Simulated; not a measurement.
# Nudged elastic band run: C$_{2}$H$_{3}$NO

Input file:

```yaml
crystal:
  periodic: [false, false, false]
  atoms:
    - { symbol: "N", position_ang: [-0.61415, 0.924172, -0.266172] }
    - { symbol: C, position_ang: [0.52958, 0.209269, 0.227309] }
    - { symbol: C, position_ang: [0.537024, -1.126413, 0.206629] }
    - { symbol: O, position_ang: [0.474642, -2.302577, 0.156496] }
    - { symbol: H, position_ang: [-0.802348, 0.749125, -1.259942] }
    - { symbol: H, position_ang: [-1.471334, 0.731481, 0.264742] }
    - { symbol: H, position_ang: [1.407686, 0.746943, 0.625237] }
basis:
  gaussian: { orbitals: def2-SVP }
hamiltonian:
  xc: pbe
  dispersion: d4
neb:
  order_check: false
  images: 8
  f_tol: 0.03
  max_iterations: 60
  initial_path: idpp
  climbing: false
  final_atoms:
    - { symbol: "N", position_ang: [-0.61559224, 0.92353966, -0.26246545] }
    - { symbol: C, position_ang: [0.52959585, 0.20962773, 0.2289859] }
    - { symbol: C, position_ang: [0.53830196, -1.12607025, 0.20395717] }
    - { symbol: O, position_ang: [0.47481168, -2.30208182, 0.15189436] }
    - { symbol: H, position_ang: [-1.47490116, 0.71956557, 0.26054572] }
    - { symbol: H, position_ang: [-0.79653662, 0.75947916, -1.25937493] }
    - { symbol: H, position_ang: [1.40542053, 0.74793996, 0.63075623] }
```

Launched with:

```bash
$ dft run input.yaml --threads 1 --pin off --max-ram 2048MiB --backend cpu --events-out ev --progress --plain --runs-dir out
```

Output, in part (warnings, iteration lines, the closing report on the highest movable image, with atoms numbered from 0):

```
NEB end point (image 0): max|allowed force component| = 4.069e-3 eV/Å (the criterion of neb.relax_end_points is 1.000e-2)
NEB end point (image 9): max|allowed force component| = 5.551e-3 eV/Å (the criterion of neb.relax_end_points is 1.000e-2)
NEB iter   1: max|band force component| = 1.444e0 eV/Å  barrier→ = 0.5737 eV  barrier← = 0.5737 eV  Δτ_max = 0.1116 Å  (277 SCF iters)
NEB iter   2: max|band force component| = 7.075e-1 eV/Å  barrier→ = 0.4070 eV  barrier← = 0.4070 eV  Δτ_max = 0.0920 Å  (257 SCF iters)
NEB iter   3: max|band force component| = 4.945e-1 eV/Å  barrier→ = 0.3038 eV  barrier← = 0.3038 eV  Δτ_max = 0.1901 Å  (247 SCF iters)
NEB iter   4: max|band force component| = 4.763e-1 eV/Å  barrier→ = 0.2110 eV  barrier← = 0.2110 eV  Δτ_max = 0.1076 Å  (254 SCF iters)
NEB iter   5: max|band force component| = 3.002e-1 eV/Å  barrier→ = 0.1961 eV  barrier← = 0.1961 eV  Δτ_max = 0.0614 Å  (261 SCF iters)
NEB iter   6: max|band force component| = 9.607e-2 eV/Å  barrier→ = 0.1948 eV  barrier← = 0.1948 eV  Δτ_max = 0.0135 Å  (247 SCF iters)
NEB iter   7: max|band force component| = 7.401e-2 eV/Å  barrier→ = 0.1943 eV  barrier← = 0.1943 eV  Δτ_max = 0.0035 Å  (262 SCF iters)
NEB iter   8: max|band force component| = 4.281e-2 eV/Å  barrier→ = 0.1942 eV  barrier← = 0.1942 eV  Δτ_max = 0.0055 Å  (238 SCF iters)
NEB iter   9: max|band force component| = 1.585e-2 eV/Å  barrier→ = 0.1941 eV  barrier← = 0.1941 eV  Δτ_max = 0.0000 Å  (450 SCF iters)
Total energy: -5647.61598637 eV, -207.5460594074 hartree
Atom 0 at    -0.986031     0.531106     0.049643 Å, force    -0.259896    -0.315131     0.431226 eV/Å
Atom 1 at     0.341185     0.081913     0.250969 Å, force     0.008692     0.013622    -0.015083 eV/Å
Atom 2 at     0.911349    -1.028031    -0.214544 Å, force     0.006470     0.006339    -0.009676 eV/Å
Atom 3 at     1.458230    -2.003846    -0.613860 Å, force     0.020545     0.024824    -0.035075 eV/Å
Atom 4 at    -1.458165     0.228096    -0.799828 Å, force     0.085506     0.103452    -0.142055 eV/Å
Atom 5 at    -1.148737     1.508279     0.276951 Å, force     0.130183     0.156782    -0.215576 eV/Å
Atom 6 at     0.943267     0.614484     1.004967 Å, force     0.008499     0.010112    -0.013762 eV/Å
Dipole moment:    -0.248906     0.485390    -0.007135 e Å
```

It converged. No image climbed, so the highest image needn't sit at the top of the path.

Final band (atoms are numbered from 1 in the order of the input):

```
image  path coordinate (Å)  energy (kcal/mol)  height of N1 over the plane of its neighbours (Å)
    0                 0.00                0.0                                               0.34
    1                 0.44                0.2                                               0.35
    2                 0.88                0.9                                               0.36
    3                 1.32                2.0                                               0.38
    4                 1.76                4.5                                               0.25
    5                 2.20                4.5                                              -0.25
    6                 2.64                2.0                                              -0.38
    7                 3.08                0.9                                              -0.36
    8                 3.52                0.2                                              -0.35
    9                 3.97                0.0                                              -0.34
```

The run took 65 s on 1 CPU thread of a shared host.
